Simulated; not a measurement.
Molecule: BH$_{3}$S$_{3}$ (charge 0, singlet). SMILES: SB(S)S
Geometry from a B3LYP-D3(BJ)/def2-TZVP optimisation:
```xyz
7

S      1.3678    -1.1528    -0.2197
B     -0.0061     0.0105    -0.0032
S     -1.2405    -0.3290     1.2730
S      0.0074     1.4315    -1.1243
H      1.0136    -2.0175     0.7458
H     -2.0310     0.7403     1.0851
H     -1.1078     2.0304    -0.6788
```

Wanted: enthalpy of formation at 298 K, in kcal/mol. Terms: spin-orbit terms left out; UHF or UKS for open shells; non-relativistic; frozen cores in correlated levels; dispersion terms only where a functional's name holds one; 6-31G* and kin with 6d, 5d where marked. CBS(X,Y): correlation extrapolated as X^-3; Hartree-Fock from the larger set (for Q and 5 zeta extrapolated as (X+1)exp(-9√X)). Ab initio and DFT rows: single points at B3LYP-D3(BJ) geometries, with unscaled harmonic terms from B3LYP/6-31G* at its own minima, enthalpies of formation by atomisation with measured atoms.

| species | coefficient | E at HF/6-31G*, Eh | E at PBE0/def2-TZVPD, Eh | H(298 K) - E, kcal/mol |
|---|---|---|---|---|
| SB(S)S | +1 | -1219.04578 | -1220.91421 | 25.37 |
| B atom | -1 | -24.52204 | -24.61833 | - |
| H atom | -3 | -0.49823 | -0.50104 | - |
| S atom | -3 | -397.47596 | -397.97420 | - |

The atoms take no thermal term, since their enthalpies of formation at 0 K are used: the result is the sum of coefficient times E, plus the molecule's thermal term, plus number times (enthalpy of formation minus H(298) - H(0)) over the atoms. Measured values of the atoms (G2/97 table in ASE), kcal/mol:

```csv
atom,number,enthalpy of formation of the gas at 0 K,H(298) - H(0) of the element's standard state
B,1,136.20,0.29
H,3,51.63,1.01
S,3,65.66,1.05
```

Coupled cluster is a level with limits of its own, used here on species with T1 under 0.025 (0.045 for open shells) and stable references: CCSD(T)/CBS(cc-pV(Q+d)Z,cc-pV(5+d)Z). Value to compare with, CCSD(T)/CBS(cc-pV(Q+d)Z,cc-pV(5+d)Z): -37.7 kcal/mol. 1 Eh = 627.5095 kcal/mol.

Task: Compute it at each level from the table, and compare with CCSD(T)/CBS(cc-pV(Q+d)Z,cc-pV(5+d)Z).

Result: 
- HF/6-31G*: the sum of coefficient times E is -0.60117 Eh, or -377.24 kcal/mol; the thermal terms add 25.37; the atoms' measured terms add 481.60. Result: 129.7 kcal/mol. Its difference against CCSD(T)/CBS(cc-pV(Q+d)Z,cc-pV(5+d)Z) is 167.4 kcal/mol.
- PBE0/def2-TZVPD: the sum of coefficient times E is -0.87016 Eh, or -546.03 kcal/mol; the thermal terms add 25.37; the atoms' measured terms add 481.60. Result: -39.1 kcal/mol. Its difference against CCSD(T)/CBS(cc-pV(Q+d)Z,cc-pV(5+d)Z) is -1.4 kcal/mol.
